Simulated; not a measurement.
Program: an electronic-structure code.

The input (input.yaml):

```yaml
crystal:
  periodic: [false, false, false]
  atoms:
    - { symbol: C, position_ang: [-0.630011, 0.850231, -0.265921] }
    - { symbol: B, position_ang: [0.345526, -0.358927, -0.153763] }
    - { symbol: S, position_ang: [0.588071, -1.161964, 1.424488] }
    - { symbol: H, position_ang: [-1.413377, 0.626645, -1.000122] }
    - { symbol: H, position_ang: [-0.100293, 1.721128, -0.669869] }
    - { symbol: H, position_ang: [-1.114805, 1.149442, 0.66547] }
    - { symbol: H, position_ang: [0.943129, -0.773383, -1.100684] }
    - { symbol: H, position_ang: [1.473961, -2.110273, 1.044699] }
basis:
  gaussian: { orbitals: def2-mTZVP }
hamiltonian:
  xc: pbe0
  dispersion: d4
neb:
  order_check: false
  images: 0
  f_tol: 0.05
  max_iterations: 8
  final_atoms:
    - { symbol: C, position_ang: [-0.63081688, 0.84965591, -0.26600716] }
    - { symbol: B, position_ang: [0.34374774, -0.36044453, -0.15374935] }
    - { symbol: S, position_ang: [0.5869302, -1.16363813, 1.42446042] }
    - { symbol: H, position_ang: [-0.0939109, 1.72379231, -0.65355255] }
    - { symbol: H, position_ang: [-1.40469439, 0.63614601, -1.01296405] }
    - { symbol: H, position_ang: [-1.12646271, 1.14070488, 0.66226087] }
    - { symbol: H, position_ang: [0.9420566, -0.77402966, -1.10056162] }
    - { symbol: H, position_ang: [1.47535134, -2.10928779, 1.04441145] }
  initial_path:
    images:
      - { positions_ang: [[-0.630011, 0.850231, -0.265921], [0.345526, -0.358927, -0.153763], [0.588071, -1.161964, 1.424488], [-1.413377, 0.626645, -1.000122], [-0.100293, 1.721128, -0.669869], [-1.114805, 1.149442, 0.66547], [0.943129, -0.773383, -1.100684], [1.473961, -2.110273, 1.044699]] }
      - { positions_ang: [[-0.65503764, 0.83611053, -0.17187522], [0.40290881, -0.26697228, -0.13996157], [0.72708616, -1.16373104, 1.39221907], [-1.16320936, 0.32050616, -0.97607472], [-0.36830087, 1.61708503, -0.76167765], [-0.94326687, 1.29591864, 0.72619904], [1.01907876, -0.54873082, -1.10779464], [1.07294201, -2.14728723, 0.9832637]] }
      - { positions_ang: [[-0.68006428, 0.82199007, -0.07782945], [0.46029163, -0.17501756, -0.12616015], [0.86610131, -1.16549807, 1.35995015], [-0.91304172, 0.01436733, -0.95202745], [-0.63630875, 1.51304207, -0.8534863], [-0.77172874, 1.44239527, 0.78692807], [1.09502853, -0.32407864, -1.11490527], [0.67192302, -2.18430145, 0.9218284]] }
      - { positions_ang: [[-0.70509092, 0.8078696, 0.01621633], [0.51767444, -0.08306285, -0.11235872], [1.00511647, -1.16726511, 1.32768122], [-0.66287409, -0.29177151, -0.92798017], [-0.90431662, 1.4089991, -0.94529495], [-0.60019061, 1.58887191, 0.84765711], [1.17097829, -0.09942647, -1.12201591], [0.27090403, -2.22131568, 0.8603931]] }
      - { positions_ang: [[-0.68033291, 0.82179837, -0.07785817], [0.45969888, -0.17552341, -0.1261556], [0.86572105, -1.16605612, 1.35994095], [-0.47321969, 0.3800831, -0.8365043], [-1.07110921, 1.1513814, -0.96785132], [-0.77561464, 1.4394829, 0.78585837], [1.09467106, -0.3242942, -1.11486448], [0.67238646, -2.18397305, 0.92173255]] }
      - { positions_ang: [[-0.65557489, 0.83572714, -0.17193266], [0.40172331, -0.26798397, -0.13995248], [0.72632562, -1.16484712, 1.39220068], [-0.2835653, 1.0519377, -0.74502843], [-1.2379018, 0.89376371, -0.99040768], [-0.95103867, 1.29009389, 0.72405962], [1.01836383, -0.54916193, -1.10771305], [1.0738689, -2.14663042, 0.983072]] }
      - { positions_ang: [[-0.63081688, 0.84965591, -0.26600716], [0.34374774, -0.36044453, -0.15374935], [0.5869302, -1.16363813, 1.42446042], [-0.0939109, 1.72379231, -0.65355255], [-1.40469439, 0.63614601, -1.01296405], [-1.12646271, 1.14070488, 0.66226087], [0.9420566, -0.77402966, -1.10056162], [1.47535134, -2.10928779, 1.04441145]] }
```

Launched with:

```bash
$ dft run input.yaml --threads 1 --pin off --max-ram 2048MiB --backend cpu --events-out ev --progress --plain --runs-dir out
```

**Question.** What happens when this is run?

**Answer.** The program refused the input.

```
Error: 2 input errors — fix all and re-run
  1. invalid value for `neb.images`: must be ≥ 1; got 0
  2. invalid value for `neb.initial_path`: its number of entries is 7 where neb.images is 0 — a listed band holds both endpoints and every movable image in path order, neb.images + 2 = 2 entries, and is never re-spaced: set neb.images to 5, or list 2 entries
```

Run time: the PBE0-D4/def2-mTZVP path search behind this (8 atoms in its input) lasted 0.07 s of wall time on one thread of Intel Xeon at 2.5 GHz (Skylake/Cascade Lake). The host was shared, so the time is rough. The program was a development build.
